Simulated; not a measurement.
Input (CCSD(T)/def2-SVP):

Input:
```yaml
crystal:
  periodic: [false, false, false]
  atoms:
    - {symbol: C, position_ang: [-0.67246682, 0.01573693, -0.02266366]}
    - {symbol: C, position_ang: [0.61858668, -0.17101379, 0.20267637]}
    - {symbol: H, position_ang: [-1.14942520, 0.65547605, -0.76887108]}
    - {symbol: H, position_ang: [1.47270601, 0.27618510, -0.31120519]}
basis:
  gaussian:
    orbitals: def2-SVP
magnetization: {spin_polarized: true, initial_magnetization: 2}
correlation: {method: ccsd_t, electrons: outside_noble_gas}
```

Output:

```
WARN dft: RAYON_NUM_THREADS=1 ignored (pool sized by the plan → 1); use --threads N
Functional definition: HF
integrals: 0.01 GiB planned
398 factors; integrals over basis functions are off by at most 1.7e-3 eV
mean field: 0.06 GiB planned
mean field evaluation 1: about -2084.6740 eV, gradient 1.2e1 eV
mean field evaluation 2: about -2084.6799 eV, gradient 1.2e1 eV
mean field evaluation 4: about -2086.0843 eV, gradient 1.3e0 eV
mean field evaluation 8: about -2086.1137 eV, gradient 1.0e-3 eV
mean field evaluation 16: about -2086.1074 eV, gradient 2.0e-1 eV
mean field evaluation 32: about -2086.1024 eV, gradient 7.1e-1 eV
mean field evaluation 64: about -2082.5844 eV, gradient 2.1e-3 eV
mean field evaluation 96: about -2086.1137 eV, gradient 1.0e-2 eV
mean field -2086.11373896 eV, -76.6632658881 hartree, gradient 2.1e-6 eV, S^2 2.003958; 6 other end points of the search recorded, 0 dependent functions left out
determinant -2086.11373896 eV, -76.6632658881 hartree, with singles and doubles -2092.60057018 eV, -76.9016525385 hartree
determinant -2084.95892234 eV, -76.6208271599 hartree, with singles and doubles -2091.47070910 eV, -76.8601309095 hartree
2 core orbitals not correlated
reference -2086.11373896 eV, -76.6632658881 hartree; 6, 4 occupied and 30, 32 virtual orbitals, 398 factors
second order -5.63977555 eV of doubles, -0.00000000 eV of singles
coupled cluster: 0.08 GiB planned
cycle   1  -6.48805057 eV  change   -1.2e-3 eV  update   2.0e-3
cycle   2  -6.48902110 eV  change   -9.7e-4 eV  update   1.3e-3
cycle   3  -6.48934423 eV  change   -3.2e-4 eV  update   7.8e-4
cycle   4  -6.48954783 eV  change   -2.0e-4 eV  update   4.1e-4
cycle   5  -6.49056939 eV  change   -1.0e-3 eV  update   1.4e-4
cycle   6  -6.49076945 eV  change   -2.0e-4 eV  update   4.4e-5
cycle   7  -6.49078333 eV  change   -1.4e-5 eV  update   2.2e-5
cycle   8  -6.49078606 eV  change   -2.7e-6 eV  update   6.9e-6
coupled cluster: 0.08 GiB planned
perturbative correction -0.24231092 eV, -0.0089047622 hartree
Total energy: -2092.84683595 eV, -76.9107026385 hartree
```
